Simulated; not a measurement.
**B3H⁺, quartet in cc-pVTZ: errors against UCCSDT(Q)**

Geometry: that of the B3H, triplet, kept fixed.

```csv
atom,x (Å),y (Å),z (Å)
B,0.0000,-0.7965,-0.3466
B,0.0000,0.0620,0.9505
B,0.0000,0.6858,-0.7941
H,0.0000,0.5228,2.0401
```

Basis cc-pVTZ. Correlated methods freeze the noble-gas cores, which leaves 9 electrons in 101 orbitals. Prefix R: restricted or restricted open-shell reference; prefix U: unrestricted. Active spaces: valence = (9e, 13o) chosen from the atoms' valence shells.

Full CI isn't at hand for all of this; UCCSDT(Q) serves as the reference, and is uncertain by about the last step of the cluster series. The frozen core follows each run's orbitals, which can shift R against U totals by a few meV.

```
UHF ⟨S²⟩                          : 3.812
T1 diagnostic (RCCSD)             : 0.0422
largest doubles amplitude (RCCSD) : 0.052
T1 diagnostic (UCCSD)             : 0.0317
```

| level | E − E(UCCSDT(Q)) (kJ/mol) | share of correlation (%) | wall time |
| --- | --- | --- | --- |
| RHF | 627.8 | 0.00 | – |
| UHF | 608.1 | 3.14 | – |
| RMP2 | 115.3 | 81.63 | – |
| UMP2 | 120.3 | 80.83 | – |
| RCCSD | 38.1 | 93.93 | – |
| UCCSD | 37.3 | 94.05 | – |
| RCCSD(T) | 6.7 | 98.94 | 5.5 s (H100) |
| UCCSD(T) | 6.9 | 98.90 | 7.5 s (H100) |
| BCCD(T) | 6.7 | 98.93 | 14 s (H100) |
| RCCSDT | 2.2 | 99.65 | – |
| UCCSDT | 2.0 | 99.68 | – |
| RCCSDT(Q) | 0.2 | 99.97 | 41 s (H100) |
| CASSCF (valence space) | 311.2 | 50.43 | – |
| NEVPT2 (valence space) | 67.0 | 89.32 | 19 s (H100) |

The correlation energy at UCCSDT(Q), counted from RHF, is -6.506 eV. That run took 39 s on 2 threads of AMD EPYC 7R13 with a shared H100 80 GB, shared host.

Times hold each run's SCF and search for its determinant on a shared host, so for small cases they say little of a method's own cost.

Natural occupations of CASSCF (valence space) about the gap: 1.975 1.963 1.910 0.998 0.990 0.979 0.063 0.030 0.023 0.020; effectively unpaired electrons, Σ n²(2−n)², 3.06.
